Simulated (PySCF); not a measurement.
Gas-phase reaction: 3 CH3CO (acetyl) + H2O → 2 CH3COOH + C2H3 (vinyl)

Method: PySCF energies plus ideal-gas RRHO corrections (1 bar). The comparison is the NASA 1993 polynomial table, which mixes measured and estimated data. † marks an energy on the PBE0/def2-TZVP geometry and frequencies; other levels use their own. 6-31G* has spherical d functions here. Open shells (unrestricted): CH3CO (acetyl) (multiplicity 2), C2H3 (vinyl) (multiplicity 2); the rest are closed-shell singlets. B3LYP is the form with VWN-RPA correlation. For this reaction the table lies outside the span of B3LYP, M06-2X, PBE0, r2SCAN, ωB97M-V, ωB97X-V in their largest bases here; which side is off was not settled. The table's entry may be an old estimate for CH3CO (acetyl), C2H3 (vinyl) (not checked at source).

```json
[
 {"level": "table", "ΔH°(298 K), kJ": "-255.1"},
 {"level": "B3LYP/6-31G*", "ΔH°(298 K), kJ": "…"},
 {"level": "B3LYP/def2-TZVP†", "ΔH°(298 K), kJ": "-267.3"},
 {"level": "M06-2X/def2-TZVP†", "ΔH°(298 K), kJ": "…"},
 {"level": "PBE/def2-SVP", "ΔH°(298 K), kJ": "-314.7"},
 {"level": "PBE/def2-TZVP†", "ΔH°(298 K), kJ": "…"},
 {"level": "PBE0/def2-TZVP", "ΔH°(298 K), kJ": "-293.7"},
 {"level": "LDA/def2-TZVP†", "ΔH°(298 K), kJ": "…"},
 {"level": "ωB97M-V/def2-TZVP†", "ΔH°(298 K), kJ": "-301.1"},
 {"level": "ωB97X-V/def2-TZVP†", "ΔH°(298 K), kJ": "-291.7"}
]
```

Question: What belongs in the gaps?

Answer: 
- B3LYP/6-31G*, ΔH°(298 K), kJ: -291.9
- M06-2X/def2-TZVP†, ΔH°(298 K), kJ: -314.8
- PBE/def2-TZVP†, ΔH°(298 K), kJ: -280.8
- LDA/def2-TZVP†, ΔH°(298 K), kJ: -364.7
